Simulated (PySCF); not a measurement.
**CHS (thioformyl radical) at U-r2SCAN/cc-pVTZ**

Aim: the energy change on altering one bond length of CHS (thioformyl radical) at U-r2SCAN/cc-pVTZ, from 2 runs. 

Program for the calculation: PySCF 2.14.0.

2 further runs of the same task are left out: 2 set aside as unsound or not needed. Runs told in other sessions of the task aren't counted.

### 1 Starting point

The species is CHS (3 atoms), meant as a doublet with charge 0. As SMILES, `[CH]=S`. The shape is that of a GFN2-xTB optimisation.

Bond lengths: C1–S2 1.564 Å, C1–H3 1.076 Å. Angles: S2–C1–H3 129.0°.

### 2 A single-point energy at U-r2SCAN/cc-pVTZ

Contents of calc.py:

```python
# [CH]=S
from pyscf import gto, dft

molecule = gto.M(
    atom='C -0.162530 0.369280 -0.045900; S 1.131220 -0.233320 0.594460; H -0.968690 -0.135960 -0.548560',
    max_memory=1860,
    charge=0,
    verbose=3,
    spin=1,
    basis='cc-pvtz',
)

mf = dft.UKS(molecule, xc='r2scan')
mf.grids.level = 5
mf.conv_tol = 1e-10
mf.kernel()
if not mf.converged:
    mf = mf.newton().run(mf.mo_coeff, mf.mo_occ)

etot = mf.e_tot
print('E(%s) = %.9f' % ('R2SCAN', etot))
```

On the command line:

```bash
$ OMP_NUM_THREADS=1 python calc.py
```

What it wrote:

```text
WARN: HOMO -0.182029706816989 >= LUMO -0.182029706816994

converged SCF energy = -436.785505998784  <S^2> = 0.75698105  2S+1 = 2.0069689
E(R2SCAN) = -436.785505999
```

Run time: 8.7 s. Hardware: 1 thread of AMD EPYC 9R45 (Zen 5), shared host; peak memory 0.41 GiB.

### 3 The distorted shape at the same level

Contents of geometry.xyz:

```xyz
3

C     -1.197524     0.851357    -0.558185
S      1.131220    -0.233320     0.594460
H     -2.003684     0.346117    -1.060845
```

Contents of job.py:

```python
from pyscf import gto, dft

mol = gto.M(
    atom='geometry.xyz',
    basis='cc-pvtz',
    spin=1,
    max_memory=1860,
    verbose=4,
)

mf = dft.UKS(mol)
mf.xc = 'r2scan'
mf.grids.level = 5
mf.conv_tol = 1e-10
mf.kernel()
if not mf.converged:
    mf = mf.newton().run(mf.mo_coeff, mf.mo_occ)

e_tot = mf.e_tot
print('E = %.10f Eh' % e_tot)
```

On the command line:

```bash
$ OMP_NUM_THREADS=1 python job.py
```

What it wrote:

```text
PySCF version 2.14.0

[INPUT] num. atoms = 3
[INPUT] num. electrons = 23
[INPUT] charge = 0
[INPUT] spin (= nelec alpha-beta = 2S) = 1
[INPUT] symmetry False subgroup None
[INPUT] Mole.unit = angstrom
[INPUT] Symbol           X                Y                Z      unit          X                Y                Z       unit  Magmom
[INPUT]  1 C     -1.197524000000   0.851357000000  -0.558185000000 AA   -2.262992387594   1.608831564231  -1.054816776840 Bohr   0.0
[INPUT]  2 S      1.131220000000  -0.233320000000   0.594460000000 AA    2.137695986630  -0.440910899384   1.123366592009 Bohr   0.0
[INPUT]  3 H     -2.003684000000   0.346117000000  -1.060845000000 AA   -3.786414000173   0.654066337056  -2.004706510614 Bohr   0.0

nuclear repulsion = 23.3498441721939
number of shells = 24
number of NR pGTOs = 117
number of NR cGTOs = 78
basis = cc-pvtz
ecp = {}

[... 37 lines left out ...]
WARN: HOMO -0.244973467185876 >= LUMO -0.244973467185874
[... 41 lines left out ...]
WARN: HOMO -0.135748885334628 >= LUMO -0.141120704464926
[... 110 lines left out ...]
converged SCF energy = -436.572968558574  <S^2> = 1.5336098  2S+1 = 2.6710371
E = -436.5729685586 Eh
```

Run time: 21 s. Hardware: 1 thread of AMD EPYC 9R45 (Zen 5), shared host; peak memory 0.41 GiB.

### 4 What came out

Level: U-r2SCAN/cc-pVTZ.

| quantity | value |
| --- | --- |
| first shape: total energy | -436.78551 Eh |
| first shape: dipole moment | 1.05 D |
| first shape: HOMO energy (highest over α and β) | -5.10 eV |
| first shape: LUMO energy (lowest over α and β) | -3.41 eV |
| first shape: ⟨S²⟩ | 0.757 |
| distorted shape: total energy | -436.57297 Eh |
| distorted shape: dipole moment | 1.53 D |
| distorted shape: HOMO energy (highest over α and β) | -6.19 eV |
| distorted shape: LUMO energy (lowest over α and β) | -5.45 eV |
| distorted shape: ⟨S²⟩ | 1.534 |
| energy change with the C1–S2 bond stretched from 1.564 to 2.816 Å | 5.783 eV |

**Reading.** With the C1–S2 bond stretched from 1.564 to 2.816 Å the energy rises by 5.78 eV (133 kcal/mol). The first shape isn't relaxed at this level, so the change isn't measured from a minimum. Mulliken charges (first shape) run from -0.19 on C1 to +0.16 on H3. ⟨S²⟩ (distorted shape) is 1.53 where a pure doublet has 0.75: the reference is spin-contaminated.
